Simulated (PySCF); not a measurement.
# P2H4 (diphosphine) at 6 levels

We compute a comparison of 6 runs (HF/STO-3G, B3LYP/6-31G*, B3LYP/aug-cc-pVDZ, CAM-B3LYP/aug-cc-pVDZ, M06-L/aug-cc-pVDZ, wB97X/aug-cc-pVDZ) of P2H4 (diphosphine). The job is set up through a Python script.

The calculation is run with PySCF 2.14.0.

2 further runs of the same task are left out: 2 set aside as unsound or not needed. Runs told in other sessions of the task aren't counted.

## Step 1: Starting point

P2H4: 6 atoms, total charge 0, spin state singlet. As SMILES, `PP`. The shape is that of a PBE0-D4/def2-TZVP optimisation. This is one conformer, not always the lowest.

Bond lengths: P1–P2 2.227 Å, P1–H3 1.422 Å, P1–H4 1.422 Å, P2–H5 1.422 Å, P2–H6 1.422 Å. Angles: P1–P2–H5 93.6°, P1–P2–H6 93.6°, P2–P1–H3 93.6°, P2–P1–H4 93.6°, H5–P2–H6 92.0°, H3–P1–H4 92.0°.

## Step 2: A single-point energy at HF/STO-3G (run 1)

Input file input.py:

```python
from pyscf import gto

system = gto.M(
    atom='''
P        0.365100      -1.048800      -0.082300
P       -0.365200       1.049100       0.078100
H       -0.497000      -1.521600       0.945000
H       -0.572100      -1.392900      -1.094900
H        0.502800       1.524600      -0.942900
H        0.566400       1.389600       1.097000
''',
    verbose=4,
    basis='sto-3g',
    max_memory=1860,
    spin=0,
)

myscf = system.RHF()
myscf.conv_tol = 1e-10
myscf.kernel()
if not myscf.converged:
    myscf = myscf.newton().run(myscf.mo_coeff, myscf.mo_occ)

energy = myscf.e_tot
print('E(%s) = %.9f' % ('HF', energy))
```

The run is started by

```sh
$ OMP_NUM_THREADS=1 python input.py
```

Standard output:

```text
PySCF version 2.14.0

[INPUT] num. atoms = 6
[INPUT] num. electrons = 34
[INPUT] charge = 0
[INPUT] spin (= nelec alpha-beta = 2S) = 0
[INPUT] symmetry False subgroup None
[INPUT] Mole.unit = angstrom
[INPUT] Symbol           X                Y                Z      unit          X                Y                Z       unit  Magmom
[INPUT]  1 P      0.365100000000  -1.048800000000  -0.082300000000 AA    0.689939008079  -1.981944759444  -0.155524460052 Bohr   0.0
[INPUT]  2 P     -0.365200000000   1.049100000000   0.078100000000 AA   -0.690127980691   1.982511677281   0.147587610329 Bohr   0.0
[INPUT]  3 H     -0.497000000000  -1.521600000000   0.945000000000 AA   -0.939193883909  -2.875407271138   1.785791187714 Bohr   0.0
[INPUT]  4 H     -0.572100000000  -1.392900000000  -1.094900000000 AA   -1.081112315864  -2.632199518907  -2.069061133786 Bohr   0.0
[INPUT]  5 H      0.502800000000   1.524600000000  -0.942900000000 AA    0.950154295431   2.881076449512  -1.781822762852 Bohr   0.0
[INPUT]  6 H      0.566400000000   1.389600000000   1.097000000000 AA    1.070340876954   2.625963422696   2.073029558648 Bohr   0.0

nuclear repulsion = 88.6190539750159
number of shells = 14
number of NR pGTOs = 66
number of NR cGTOs = 22
basis = sto-3g
ecp = {}

******** <class 'pyscf.scf.hf.RHF'> ********
method = RHF
initial guess = minao
damping factor = 0
level_shift factor = 0
DIIS = <class 'pyscf.scf.diis.CDIIS'>
diis_start_cycle = 1
diis_space = 8
diis_damp = 0
SCF conv_tol = 1e-10
SCF conv_tol_grad = None
SCF max_cycles = 50
direct_scf = True
direct_scf_tol = 1e-13
Set gradient conv threshold to 1e-05
Initial guess from minao.
init E= -675.494984995186
  HOMO = -0.202394070704411  LUMO = 0.213501717841013  gap/eV = 11.31710
cycle= 1 E= -676.127676078564  delta_E= -0.633  |g|= 0.126  |ddm|=  2.7
  HOMO = -0.219346635328822  LUMO = 0.370199557747224  gap/eV = 16.04237
cycle= 2 E= -676.135829375907  delta_E= -0.00815  |g|= 0.0223  |ddm|= 0.242
  HOMO = -0.239181300568515  LUMO = 0.352089717969005  gap/eV = 16.08930
cycle= 3 E= -676.136194640724  delta_E= -0.000365  |g|= 0.0067  |ddm|= 0.0628
  HOMO = -0.239341313569705  LUMO = 0.353810676304  gap/eV = 16.14049
cycle= 4 E= -676.136235790422  delta_E= -4.11e-05  |g|= 0.000775  |ddm|= 0.0282
  HOMO = -0.239346218392152  LUMO = 0.354008086893138  gap/eV = 16.14599
cycle= 5 E= -676.136236343521  delta_E= -5.53e-07  |g|= 9.09e-05  |ddm|= 0.00348
  HOMO = -0.239382106690428  LUMO = 0.353991568220376  gap/eV = 16.14652
cycle= 6 E= -676.136236351174  delta_E= -7.65e-09  |g|= 1.52e-05  |ddm|= 0.000366
  HOMO = -0.239383064176538  LUMO = 0.353992166036823  gap/eV = 16.14656
cycle= 7 E= -676.136236351399  delta_E= -2.25e-10  |g|= 7.27e-07  |ddm|= 5.86e-05
  HOMO = -0.239383397574768  LUMO = 0.353992174483152  gap/eV = 16.14657
cycle= 8 E= -676.136236351399  delta_E= -2.27e-13  |g|= 6.42e-08  |ddm|= 2.64e-06
  HOMO = -0.239383397560398  LUMO = 0.353992159935013  gap/eV = 16.14657
Extra cycle  E= -676.136236351401  delta_E= -1.48e-12  |g|= 1.45e-08  |ddm|= 1.75e-07
converged SCF energy = -676.136236351401
E(HF) = -676.136236351
```

Run time: 0.85 s. Hardware: 1 thread of Arm Neoverse V1, shared host; peak memory 0.12 GiB.

## Step 3: A single-point energy at B3LYP/6-31G(d) (spherical functions) (run 2)

Input file calc.py:

```python
from pyscf import gto, dft

mol = gto.M(
    atom='''
P      0.365100    -1.048800    -0.082300
P     -0.365200     1.049100     0.078100
H     -0.497000    -1.521600     0.945000
H     -0.572100    -1.392900    -1.094900
H      0.502800     1.524600    -0.942900
H      0.566400     1.389600     1.097000
''',
    verbose=3,
    charge=0,
    basis='6-31g*',
    max_memory=1860,
)

calc0 = dft.RKS(mol)
calc0.xc = 'b3lyp'
calc0.grids.level = 5
calc0.conv_tol = 1e-10
calc0.kernel()
if not calc0.converged:
    calc0 = calc0.newton().run(calc0.mo_coeff, calc0.mo_occ)

e_tot = calc0.e_tot
print(f'total energy: {e_tot:.8f} hartree')
```

The run is started by

```sh
$ OMP_NUM_THREADS=1 python calc.py
```

Standard output:

```text
converged SCF energy = -685.089519577947
total energy: -685.08951958 hartree
```

Run time: 5.4 s. Hardware: 1 thread of Arm Neoverse V1, shared host; peak memory 0.26 GiB.

Runs 3 to 5 aren't shown in full; the table further down has their settings and results.

## Step 4: A single-point energy at wB97X/aug-cc-pVDZ (run 6)

Input file geometry.xyz:

```xyz
6
H4P2
P      0.365100    -1.048800    -0.082300
P     -0.365200     1.049100     0.078100
H     -0.497000    -1.521600     0.945000
H     -0.572100    -1.392900    -1.094900
H      0.502800     1.524600    -0.942900
H      0.566400     1.389600     1.097000
```

Input file job.py:

```python
# PP
from pyscf import gto, dft

molecule = gto.M(
    atom='geometry.xyz',
    max_memory=1860,
    verbose=3,
    basis='aug-cc-pvdz',
)

ks = dft.RKS(molecule)
ks.xc = 'wb97x'
ks.conv_tol = 1e-10
ks.grids.level = 5
ks.kernel()
if not ks.converged:
    ks = ks.newton().run(ks.mo_coeff, ks.mo_occ)

etot = ks.e_tot
print(f'total energy: {etot:.8f} hartree')
```

The run is started by

```sh
$ OMP_NUM_THREADS=1 python job.py
```

Standard output:

```text
converged SCF energy = -685.08742712344
total energy: -685.08742712 hartree
```

Wall time 20 s (1 thread of Arm Neoverse V1, shared host); peak memory 0.44 GiB.

## Step 5: The series

```
run                               level  integration grid  energy (Eh)  dipole moment (D)  HOMO energy (eV)  LUMO energy (eV)  wall time
  1                           HF/STO-3G                 –  -676.136236               0.00             -6.51              9.63     0.85 s
  2  B3LYP/6-31G* (spherical functions)                 5  -685.089520               0.00             -6.60             -0.24      5.4 s
  3                   B3LYP/aug-cc-pVDZ                 5  -685.138853               0.00             -6.71             -0.65       11 s
  4               CAM-B3LYP/aug-cc-pVDZ                 5  -685.103467               0.00             -8.12              0.15       19 s
  5                   M06-L/aug-cc-pVDZ                 5  -685.100592               0.00             -6.02             -0.80       24 s
  6                   wB97X/aug-cc-pVDZ                 5  -685.087427               0.00             -9.13              1.06       20 s
```

## Step 6: Outcome

```
            quantity          value
 run 6: total energy  -685.08743 Eh
run 6: dipole moment         0.00 D
  run 6: HOMO energy       -9.13 eV
  run 6: LUMO energy        1.06 eV
run 6: HOMO–LUMO gap       10.19 eV
```

The HOMO–LUMO gap runs from 5.22 eV (M06-L/aug-cc-pVDZ) to 16.15 eV (HF/STO-3G). The two ends differ in method and basis. Totals of different functionals can't be ranked against each other. In run 1 the basis is minimal, so the values are rough. All runs together took 80 s, the longest 24 s.
